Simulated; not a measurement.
C4H5F (`CC1(F)C=C1`). Charge 0, multiplicity 1.

Cartesian coordinates in Å:
```
C 0.870 0.874 -0.414
C -0.326 -0.014 -0.252
F -1.208 0.236 -1.308
C -0.931 -0.449 1.006
C -0.344 -1.368 0.298
H 0.569 1.924 -0.405
H 1.366 0.675 -1.367
H 1.581 0.705 0.394
H -1.499 -0.178 1.882
H -0.078 -2.405 0.167
```

**Question.** What are the harmonic wavenumbers in cm⁻¹ at PBE0-D4/def2-TZVP (finite differences of forces, unscaled)? (Estimate.)

**Answer.** Computed: 206, 350, 376, 439, 466, 684, 754, 886, 909, 914, 1004, 1067, 1134, 1135, 1367, 1414, 1474, 1488, 1712, 3058, 3128, 3151, 3257, 3298.

**Question.** Is this a minimum?

**Answer.** Yes, all 24 modes are real.

**Question.** Give the ideal-gas thermochemistry at 298.15 K and 1 bar (rigid rotor, harmonic oscillator; point group Cs, symmetry number 1).

**Answer.** Zero-point energy 201.4 kJ/mol; H(298) − E = 217.3 kJ/mol; entropy 297.0 J/(mol·K), of which translation 162.2, rotation 104.7, vibration 30.1; G(298) − E = 128.7 kJ/mol.

**Question.** And at 400, 500, 600, 800 and 1000 K?

**Answer.** 
```csv
T (K),H − E (kJ/mol),S (J/mol/K),G − E (kJ/mol)
400,227.1,325.1,97.0
500,238.6,350.8,63.2
600,251.8,374.8,26.9
800,281.9,417.9,-52.4
1000,315.6,455.4,-139.9
```

Wall-clock times of runs on this molecule (10 atoms): PBE0-D4/def2-TZVP relaxation, 30 s; PBE0-D4/def2-TZVP vibrational analysis, 3.4 min. They ran on 2 threads of Arm Neoverse V1. The hosts were shared, so the times are rough. The program was a development build.
